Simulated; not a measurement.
# Loss of HF: C4H9FO → C4H8O + HF

Species: C4H9FO `CCOCCF`, singlet; C4H8O (ethyl vinyl ether) `C=COCC`, singlet; HF, singlet. 

Shapes, held fixed at every level: PBE0-D4/def2-TZVP. Flexible molecules stand in one conformer, not always the lowest. Programs: an electronic-structure code. The zero-point and thermal change to 298 K, harmonic and unscaled (PBE0-D4/def2-TZVP), is -12.4 kJ/mol.

| level | kind | ΔH(298 K) (kJ/mol) | less CCSD(T)/CBS estimate |
| --- | --- | --- | --- |
| HF/def2-TZVPP | Hartree–Fock | +31.4 | +14.0 |
| B3LYP-D4/def2-TZVPP | global hybrid | +20.6 | +3.2 |
| r2SCAN0-D4/def2-TZVPP | global hybrid | +34.8 | +17.4 |
| wB97M-V/def2-TZVPP | range-separated hybrid | +29.2 | +11.8 |
| MP2/def2-SVP | perturbation theory | +35.8 | +18.4 |
| CCSD/def2-SVP | coupled cluster or CI | +43.0 | +25.6 |
| CCSD(T)/CBS estimate | coupled cluster or CI | +17.4 | 0.0 |

The highest level, CCSD(T)/CBS estimate, gives ΔH(298 K) = +17.4 kJ/mol; the levels span +17.4 to +43.0. The column of differences is taken from that level and isn't an error. No measured value is set beside it here. The CBS estimate extrapolates MP2 from def2-TZVPP and def2-QZVPP and adds CCSD(T) − MP2 in the triple-zeta set, cores frozen. CCSD(T)/CBS estimate lies outside the range of all other levels here, so it shouldn't be taken on trust.

Timing: 18 of the runs behind this (inputs of 2 to 15 atoms) took 0.15 s to 6.7 min of wall time each (median 4.6 s), on 2 to 8 threads of Arm Neoverse V1 (where recorded). For example: B3LYP-D4/def2-TZVPP single point (3 runs), 0.25 to 4.4 s each; CCSD(T)/def2-TZVPP single point (3 runs), 0.25 s to 6.7 min each. Each time covers all that its run computed. Some hosts were shared, and the program was a development build.
